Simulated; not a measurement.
Start from `OC1(F)C=C1` and change one atom or group to get `OC1C=C1`.

PBE0-D4/def2-TZVP geometries, multiplicity 1. Each molecule was computed in one conformer, which needn't be the lowest.

| property | `OC1(F)C=C1` |
| --- | --- |
| LUMO energy (ωB97M-V/def2-TZVPP) / eV | 1.81 |
| HOMO energy (PBE0/def2-TZVPP) / eV | -7.85 |
| HOMO–LUMO gap (B3LYP/def2-TZVPP) / eV | 6.98 |
| HOMO energy (PBE/def2-TZVPP) / eV | -6.32 |
| HOMO–LUMO gap (PBE/def2-TZVPP) / eV | 4.86 |
| HOMO–LUMO gap (ωB97M-V/def2-TZVPP) / eV | 11.99 |

(1) What does the change do to each property? (Best estimate.)

Answers

(1) Computed: 
```csv
property,`OC1C=C1`,shift
LUMO energy (ωB97M-V/def2-TZVPP) / eV,2.19,0.38
HOMO energy (PBE0/def2-TZVPP) / eV,-7.40,0.45
HOMO–LUMO gap (B3LYP/def2-TZVPP) / eV,6.93,-0.05
HOMO energy (PBE/def2-TZVPP) / eV,-5.89,0.43
HOMO–LUMO gap (PBE/def2-TZVPP) / eV,4.82,-0.04
HOMO–LUMO gap (ωB97M-V/def2-TZVPP) / eV,11.93,-0.06
```

B3LYP here is the variant with VWN-RPA as its local correlation; programs differ in this.

Positive LUMOs are unbound, so they and the gaps depend on the basis.

Wall-clock times of runs on species here (8 atoms): PBE0-D4/def2-TZVPP single point (2 runs), 2.2 to 2.3 s each; PBE0-D4/def2-TZVP vibrational analysis (2 runs), 89 s to 1.7 min each. They ran on 2 threads of Arm Neoverse V2 or Intel Xeon Platinum 8375C. The hosts were shared, so the times are rough. The program was a development build.
